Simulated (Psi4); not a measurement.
# UB2PLYP/cc-pVTZ (density fitting for correlation) run of PH (SMILES [PH])

Aim: the energy change on altering one bond length of PH at UB2PLYP/cc-pVTZ (density fitting for correlation), from 2 runs. 

Program for the calculation: Psi4 1.11.

2 further runs of the same task are left out: 1 that didn't finish, 1 set aside as unsound or not needed.

## Step 1: The system as given

PH has 2 atoms, charge 0, and is taken as a triplet. SMILES: `[PH]`. The shape is that of a PBE0-D4/def2-TZVP optimisation.

Bond lengths: P1–H2 1.428 Å.

## Step 2: A single-point energy at UB2PLYP/cc-pVTZ (density fitting for correlation)

Contents of input.in:

```
memory 1600 mb

molecule {
  0 3
  P      0.000000     0.000000    -0.014610
  H      0.000000     0.000000     1.413680
  symmetry c1
}

set {
  reference uks
  puream true
  e_convergence 1e-09
  d_convergence 1e-08
  scf_type pk
  dft_radial_points 99
  dft_spherical_points 590
  num_frozen_docc 5
  maxiter 100
}

e = energy('b2plyp/cc-pVTZ')
print_variables()
```

The run is started by

```
$ psi4 -i input.in -o input.out -n 1
```

input.out:

```text
[...]
  Running in c1 symmetry.
[...]
  Nuclear repulsion =    5.557455530774563
[...]
  Multiplicity = 3
[...]
  Nalpha       = 9
  Nbeta        = 7
[...]
    Number of basis functions: 48
[...]
   @UKS iter   1:  -341.71746242806921   -4.54078e-01   3.60735e-03 ADIIS/DIIS
[...]
   @UKS iter  11:  -341.72922790777505   -9.09495e-13   1.00196e-09 DIIS
[...]
   @S^2 Observed:                2.011342523E+00
[...]
    Orbital Energies [Eh]
    ---------------------
    Alpha Occupied:
       1A    -78.311176     2A     -6.964870     3A     -5.020918
       4A     -5.020918     5A     -5.009826     6A     -0.716324
       7A     -0.401202     8A     -0.307532     9A     -0.307532
    Alpha Virtual:
      10A      0.076775    11A      0.213998    12A      0.315318
      13A      0.315318    14A      0.318069    15A      0.318069
      16A      0.318795    17A      0.318795    18A      0.323488
      19A      0.441583    20A      0.630751    21A      0.883363
      22A      0.883363    23A      1.147317    24A      1.332235
      25A      1.332236    26A      1.334177    27A      1.334177
[...]
  @UKS Final Energy:  -341.72922790777505
   => Energetics <=
    Nuclear Repulsion Energy =              5.5574555307745630
    One-Electron Energy =                -483.2539705144154709
    Two-Electron Energy =                 147.1938910054346366
    DFT Exchange-Correlation Energy =     -11.2266039295688049
    Empirical Dispersion Energy =           0.0000000000000000
    VV10 Nonlocal Energy =                  0.0000000000000000
    Total Energy =                       -341.7292279077750550
[...]
 Multipole Moments:
 ------------------------------------------------------------------------------------
     Multipole            Electronic (a.u.)      Nuclear  (a.u.)        Total (a.u.)
 ------------------------------------------------------------------------------------
 L = 1.  Multiply by 2.5417464519 to convert [e a0] to [Debye]
 Dipole X            :          0.0000000            0.0000000            0.0000000
 Dipole Y            :          0.0000000            0.0000000            0.0000000
 Dipole Z            :         -1.1492050            1.3381952            0.1889902
 Magnitude           :                                                    0.1889902
[...]
```

Run time: 4.8 s. Hardware: 1 thread of Intel Xeon Platinum 8488C (Sapphire Rapids), shared host; peak memory 0.56 GiB.

## Step 3: The distorted shape

Contents of job.dat:

```
memory 1600 mb

molecule m {
  0 3
  P      0.000000     0.000000    -0.228820
  H      0.000000     0.000000     1.413680
  symmetry c1
}

set basis cc-pVTZ
set reference uks
set puream true
set e_convergence 1e-09
set d_convergence 1e-08
set scf_type pk
set dft_radial_points 99
set dft_spherical_points 590
set num_frozen_docc 5
set maxiter 100

E, wfn = energy('b2plyp', return_wfn=True)
print_variables()
```

The run is started by

```
$ psi4 job.dat job.out -n 1
```

job.out:

```text
[...]
  Running in c1 symmetry.
[...]
  Nuclear repulsion =    4.832668590593607
[...]
  Multiplicity = 3
[...]
  Nalpha       = 9
  Nbeta        = 7
[...]
    Number of basis functions: 48
[...]
   @UKS iter   1:  -341.70416096358940   -5.10460e-01   3.47149e-03 DIIS/ADIIS
[...]
   @UKS iter  11:  -341.71580251979566   -2.55795e-12   3.29047e-09 DIIS
[...]
   @S^2 Observed:                2.011595910E+00
[...]
    Orbital Energies [Eh]
    ---------------------
    Alpha Occupied:
       1A    -78.327081     2A     -6.977282     3A     -5.033170
       4A     -5.033170     5A     -5.022781     6A     -0.698026
       7A     -0.382056     8A     -0.310239     9A     -0.310239
    Alpha Virtual:
      10A      0.038294    11A      0.232971    12A      0.313650
      13A      0.313650    14A      0.316519    15A      0.316550
      16A      0.316550    17A      0.316632    18A      0.316632
      19A      0.419488    20A      0.575346    21A      0.831759
      22A      0.831759    23A      1.133339    24A      1.327561
      25A      1.327561    26A      1.337187    27A      1.337187
[...]
  @UKS Final Energy:  -341.71580251979566
   => Energetics <=
    Nuclear Repulsion Energy =              4.8326685905936069
    One-Electron Energy =                -481.7345057030597104
    Two-Electron Energy =                 146.3881647389092393
    DFT Exchange-Correlation Energy =     -11.2021301462387797
    Empirical Dispersion Energy =           0.0000000000000000
    VV10 Nonlocal Energy =                  0.0000000000000000
    Total Energy =                       -341.7158025197957159
[...]
 Multipole Moments:
 ------------------------------------------------------------------------------------
     Multipole            Electronic (a.u.)      Nuclear  (a.u.)        Total (a.u.)
 ------------------------------------------------------------------------------------
 L = 1.  Multiply by 2.5417464519 to convert [e a0] to [Debye]
 Dipole X            :         -0.0000000            0.0000000           -0.0000000
 Dipole Y            :          0.0000000            0.0000000            0.0000000
 Dipole Z            :         -1.4808264            1.5388931            0.0580668
 Magnitude           :                                                    0.0580668
[...]
```

Run time: 4.8 s. Hardware: 1 thread of Intel Xeon Platinum 8488C (Sapphire Rapids), shared host; peak memory 0.56 GiB.

## Step 4: Outcome

Level: UB2PLYP/cc-pVTZ (density fitting for correlation), 5 core orbitals frozen.

| quantity | value |
| --- | --- |
| first shape: total energy | -341.76534 Eh |
| first shape: HOMO energy (SCF part's orbitals) (highest over α and β) | -8.37 eV |
| first shape: LUMO energy (SCF part's orbitals) (lowest over α and β) | -1.44 eV |
| first shape: ⟨S²⟩ | 2.011 |
| distorted shape: total energy | -341.75274 Eh |
| distorted shape: HOMO energy (SCF part's orbitals) (highest over α and β) | -8.44 eV |
| distorted shape: LUMO energy (SCF part's orbitals) (lowest over α and β) | -1.49 eV |
| distorted shape: ⟨S²⟩ | 2.012 |
| energy change with the P1–H2 bond stretched from 1.428 to 1.643 Å | 0.343 eV |

**Reading.** With the P1–H2 bond stretched from 1.428 to 1.643 Å the energy rises by 0.34 eV (33.1 kJ/mol). The first shape isn't relaxed at this level, so the change isn't measured from a minimum.
